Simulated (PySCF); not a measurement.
# P2 (diphosphorus) at 6 levels

We compute a comparison of 6 runs (PBE0/STO-6G, SVWN5/STO-6G, UPBE0/STO-6G, wB97X-V/STO-6G, UCCSD(T)/STO-6G, FCI/STO-6G) of P2 (diphosphorus). Input form: a Python script.

The results are computed with PySCF 2.14.0.

21 further runs of the same task are left out: 10 that didn't finish, 11 set aside as unsound or not needed.

**1. Starting point**

P2: 2 atoms, total charge 0, spin state singlet. SMILES: `P#P`. The P1–P2 distance was set to 2.840 Å, away from the relaxed value.

Bond lengths: P1–P2 2.840 Å.

**2. The energy at PBE0/STO-6G (run 1)**

The input, run.py:

```python
from pyscf import gto, dft

mol = gto.Mole()
mol.atom = '''
P      0.000000     0.000000    -1.789004
P      0.000000     0.000000     3.578007
'''
mol.charge = 0
mol.max_memory = 1860
mol.unit = 'bohr'
mol.basis = 'sto-6g'
mol.verbose = 3
mol.build()

ks = dft.RKS(mol, xc='pbe0')
ks.grids.level = 5
ks.conv_tol = 1e-10
ks.kernel()
if not ks.converged:
    ks = ks.newton().run(ks.mo_coeff, ks.mo_occ)

energy = ks.e_tot
print(f'total energy: {energy:.8f} hartree')
```

Run with:

```bash
$ OMP_NUM_THREADS=1 python run.py
```

Log:

```text
converged SCF energy = -679.668403498479
total energy: -679.66840350 hartree
```

Wall time 1.4 s (1 thread of Arm Neoverse V1, shared host); peak memory 0.17 GiB.

**3. A single-point energy at SVWN5/STO-6G (run 2)**

The input, job.py:

```python
from pyscf import gto, dft

mol = gto.M(
    atom='P 0.000000 0.000000 -0.946700; P 0.000000 0.000000 1.893400',
    verbose=3,
    charge=0,
    basis='sto-6g',
    max_memory=1860,
)

mf = dft.RKS(mol, xc='svwn')
mf.conv_tol = 1e-10
mf.grids.level = 5
mf.kernel()
if not mf.converged:
    mf = mf.newton().run(mf.mo_coeff, mf.mo_occ)

energy = mf.e_tot
print('E(%s) = %.9f' % ('SVWN5', energy))
```

Run with:

```bash
$ OMP_NUM_THREADS=1 python job.py
```

Log:

```text
converged SCF energy = -677.367685279055
E(SVWN5) = -677.367685279
```

Wall time 1.2 s (1 thread of Arm Neoverse V1, shared host); peak memory 0.13 GiB.

Runs 3 to 4 aren't shown in full; the table further down has their settings and results.

**4. A single-point energy at UCCSD(T)/STO-6G (run 5)**

The input, calc.py:

```python
from pyscf import gto, cc

mol = gto.M(
    atom='''
P      0.000000     0.000000    -1.789004
P      0.000000     0.000000     3.578007
''',
    basis='sto-6g',
    verbose=3,
    max_memory=1860,
    unit='bohr',
)

mf = mol.UHF()
mf.conv_tol = 1e-10
mf.kernel()
if not mf.converged:
    mf = mf.newton().run(mf.mo_coeff, mf.mo_occ)
for _ in range(3):
    mo, _, stable, _ = mf.stability(return_status=True)
    if stable:
        break
    mf.kernel(mf.make_rdm1(mo, mf.mo_occ))

mycc = cc.CCSD(mf, frozen=10)
mycc.kernel()
e_t = mycc.ccsd_t()
e_tot = mycc.e_tot + e_t
print('E = %.10f Eh' % e_tot)
```

Run with:

```bash
$ OMP_NUM_THREADS=1 python calc.py
```

Log:

```text
converged SCF energy = -678.603445543451  <S^2> = 1.7763568e-15  2S+1 = 1
<class 'pyscf.scf.uhf.UHF'> wavefunction has an internal instability
converged SCF energy = -678.986979742722  <S^2> = 2.7753802  2S+1 = 3.478724
<class 'pyscf.scf.uhf.UHF'> wavefunction is stable in the internal stability analysis
E(UCCSD) = -679.0000683536813  E_corr = -0.01308861095901894
UCCSD(T) correction = -9.72498466009852e-05
E = -679.0001656035 Eh
```

Run time: 1.2 s. Hardware: 1 thread of Arm Neoverse V1, shared host; peak memory 0.12 GiB.

**5. The energy at FCI/STO-6G (run 6)**

The input, run.py:

```python
from pyscf import gto, scf, mcscf
from pyscf import fci

system = gto.M(
    atom='''
P      0.000000     0.000000    -1.789004
P      0.000000     0.000000     3.578007
''',
    unit='bohr',
    max_memory=1860,
    basis='sto-6g',
    verbose=4,
)

mf = scf.RHF(system)
mf.conv_tol = 1e-10
mf.kernel()
if not mf.converged:
    mf = mf.newton().run(mf.mo_coeff, mf.mo_occ)

cas = mcscf.CASCI(mf, mf.mo_coeff.shape[-1] - 10, (system.nelec[0] - 10, system.nelec[1] - 10))  # full CI above the frozen core
cas.fcisolver = fci.direct_spin0.FCI(system)  # even spin states alone
cas.kernel()
print('<S^2> = %.4f' % cas.fcisolver.spin_square(cas.ci, cas.ncas, cas.nelecas)[0])
energy = cas.e_tot
print('Final energy', energy)
```

Run with:

```bash
$ OMP_NUM_THREADS=1 python run.py
```

Log:

```text
PySCF version 2.14.0

[... 46 lines left out ...]
converged SCF energy = -678.603445543451
[... 1 line left out ...]
******** <class 'pyscf.mcscf.casci.CASCI'> ********
CAS (5e+5e, 8o), ncore = 10, nvir = 0
natorb = False
canonicalization = True
sorting_mo_energy = False
******** <class 'pyscf.fci.direct_spin0.FCISolver'> ********
max. cycles = 100
conv_tol = 1e-10
davidson only = False
linear dependence = 1e-14
level shift = 0.001
max iter space = 12
nroots = 1
pspace_size = 400
spin = None
Density matrix diagonal elements [1.9922963  1.99461484 1.61743899 1.17304567 1.17304567 0.82744673
 0.82744673 0.39466507]
CASCI converged
CASCI E = -679.002882676071  E(CI) = -16.9850962306280  S^2 = 0.0000000
<S^2> = 0.0000
Final energy -679.0028826760708
```

It took 0.97 s on 1 thread of Arm Neoverse V1, shared host; peak memory 0.12 GiB.

**6. All runs side by side**

```
run            level  follow instability  nlc grid  energy (Eh)  dipole moment (D) of the reference  HOMO energy (eV)  LUMO energy (eV)  wall time
  1      PBE0/STO-6G                   –         –  -679.668403                                0.00             -1.26              0.80      1.4 s
  2     SVWN5/STO-6G                   –         –  -677.367685                                0.00             -0.66              0.16      1.2 s
  3     UPBE0/STO-6G                 yes         –  -679.788618                                0.00             -2.84              3.03      9.3 s
  4   wB97X-V/STO-6G                   –         1  -679.754880                                0.00             -2.97              2.60        6 s
  5  UCCSD(T)/STO-6G                 yes         –  -679.000166                                0.00             -6.13              8.96      1.2 s
  6       FCI/STO-6G                   –         –  -679.002883                                0.00             -2.03              3.79     0.97 s
```

**7. What came out**

```
                                           quantity          value
                                run 6: total energy  -679.00288 Eh
        run 6: dipole moment (Hartree–Fock density)         0.00 D
         run 6: HOMO energy (Hartree–Fock orbitals)       -2.03 eV
         run 6: LUMO energy (Hartree–Fock orbitals)        3.79 eV
       run 6: HOMO–LUMO gap (Hartree–Fock orbitals)        5.82 eV
run 6: correlation energy (10 core orbitals frozen)     -399.4 mEh
```

In words: Against full CI in this basis: UCCSD(T) +2.7 mEh. Over runs 1, 2, 3, 4 the HOMO–LUMO gap runs from 0.81 eV (SVWN5/STO-6G) to 5.87 eV (UPBE0/STO-6G). Totals of different functionals can't be ranked against each other. In runs 1, 2, 3, 4, 5, 6 the basis is minimal, so the values are rough. Spin contamination of the reference: run 5 ⟨S²⟩ = 2.78, run 3 ⟨S²⟩ = 2.33. Where it is this large, the reference is a mixture of spin states, and values that rest on it are in doubt. All runs together took 20 s, the longest 9.3 s.
